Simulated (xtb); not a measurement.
xtb input (GFN2-xTB):

```bash
xtb mol.xyz --gfn 2 --sp --chrg 0 --uhf 1
```
mol.xyz:
```
9

C      0.01044234    -0.73326621     0.74046999
C     -0.15364340     0.65046493     0.77255556
C      0.15544107    -0.77669827    -0.64508207
C     -0.01056125     0.74161569    -0.74890149
H      0.02128176    -1.49441527     1.50909674
H     -0.31709518     1.38230009     1.54857521
H      0.31959054    -1.55752538    -1.37162848
H      0.86224415     1.29066649    -1.11134566
H     -0.89609388     1.08627730    -1.28894976
```

End of the output:

```
         :::::::::::::::::::::::::::::::::::::::::::::::::::::
         ::                     SUMMARY                     ::
         :::::::::::::::::::::::::::::::::::::::::::::::::::::
         :: total energy             -10.978937280735 Eh    ::
         :: gradient norm              0.018402019365 Eh/a0 ::
         :: HOMO-LUMO gap              3.570773564883 eV    ::
         ::.................................................::
         :: SCC energy               -11.158794168437 Eh    ::
         :: -> isotropic ES            0.000995058012 Eh    ::
         :: -> anisotropic ES          0.002205195251 Eh    ::
         :: -> anisotropic XC          0.009770470908 Eh    ::
         :: -> dispersion             -0.003932825037 Eh    ::
         :: repulsion energy           0.179856887701 Eh    ::
         :: add. restraining           0.000000000000 Eh    ::
         :: total charge               0.000000000000 e     ::
         :::::::::::::::::::::::::::::::::::::::::::::::::::::

           -------------------------------------------------
          |                Property Printout                |
           -------------------------------------------------

    * Orbital Energies and Occupations

         #    Occupation            Energy/Eh            Energy/eV
      -------------------------------------------------------------
         1        2.0000           -0.6440801             -17.5263
         2        2.0000           -0.5829602             -15.8632
         3        2.0000           -0.5721658             -15.5694
         4        2.0000           -0.5270223             -14.3410
         5        2.0000           -0.5148894             -14.0109
         6        2.0000           -0.4990501             -13.5798
         7        2.0000           -0.4730662             -12.8728
         8        2.0000           -0.4311499             -11.7322
         9        2.0000           -0.4277460             -11.6396
        10        2.0000           -0.4113209             -11.1926
        11        1.0000           -0.3140616              -8.5461 (HOMO)
        12                         -0.1828381              -4.9753 (LUMO)
        13                          0.0288949               0.7863
        14                          0.0675526               1.8382
        15                          0.1314219               3.5762
Note: The following floating-point exceptions are signalling: IEEE_UNDERFLOW_FLAG IEEE_DENORMAL
normal termination of xtb
        16                          0.1795741               4.8865
        17                          0.2328790               6.3370
        18                          0.2341477               6.3715
        19                          0.2346412               6.3849
        20                          0.3483495               9.4791
        21                          0.7498614              20.4048
      -------------------------------------------------------------
                  HL-Gap            0.1312235 Eh            3.5708 eV
             Fermi-level           -0.3055706 Eh           -8.3150 eV

     #   Z          covCN         q      C6AA      α(0)
     1   6 C        3.185    -0.029    28.263     8.675
     2   6 C        3.298    -0.042    27.221     8.357
     3   6 C        3.298    -0.042    27.221     8.357
     4   6 C        4.097    -0.056    21.493     6.585
     5   1 H        0.925     0.026     2.647     2.544
     6   1 H        0.926     0.031     2.566     2.505
     7   1 H        0.926     0.031     2.566     2.505
     8   1 H        0.924     0.040     2.445     2.445
     9   1 H        0.924     0.040     2.445     2.445

 Mol. C6AA /au·bohr⁶  :        802.003222
 Mol. C8AA /au·bohr⁸  :      18820.257537
 Mol. α(0) /au        :         44.420254

Wiberg/Mayer (AO) data.
largest (>0.10) Wiberg bond orders for each atom

 ---------------------------------------------------------------------------
     #   Z sym  total        # sym  WBO       # sym  WBO       # sym  WBO
 ---------------------------------------------------------------------------
     1   6 C    3.981 --     3 C    1.464     2 C    1.464     5 H    0.970
     2   6 C    3.726 --     1 C    1.464     4 C    1.013     6 H    0.972
                             3 C    0.259
     3   6 C    3.726 --     1 C    1.464     4 C    1.013     7 H    0.972
                             2 C    0.259
     4   6 C    3.991 --     2 C    1.013     3 C    1.013     9 H    0.963
                             8 H    0.963
     5   1 H    0.999 --     1 C    0.970
     6   1 H    0.999 --     2 C    0.972
     7   1 H    0.999 --     3 C    0.972
     8   1 H    0.998 --     4 C    0.963
     9   1 H    0.998 --     4 C    0.963
 ---------------------------------------------------------------------------

Topologies differ in total number of bonds
Writing topology from bond orders to xtbtopo.mol

molecular dipole:
                 x           y           z       tot (Debye)
 q only:       -0.001       0.070      -0.071
   full:       -0.001       0.079      -0.079       0.284
molecular quadrupole (traceless):
                xx          xy          yy          xz          yz          zz
 q only:       -0.545      -0.079       0.270      -0.064      -0.175       0.275
  q+dip:       -2.137      -0.392       1.064      -0.345       0.107       1.072
   full:       -0.949      -0.164       0.472      -0.141      -0.055       0.477

           -------------------------------------------------
          | TOTAL ENERGY              -10.978937280735 Eh   |
          | GRADIENT NORM               0.018402019365 Eh/α |
          | HOMO-LUMO GAP               3.570773564883 eV   |
           -------------------------------------------------

------------------------------------------------------------------------
------------------------------------------------------------------------
 total:
 SCF:
```
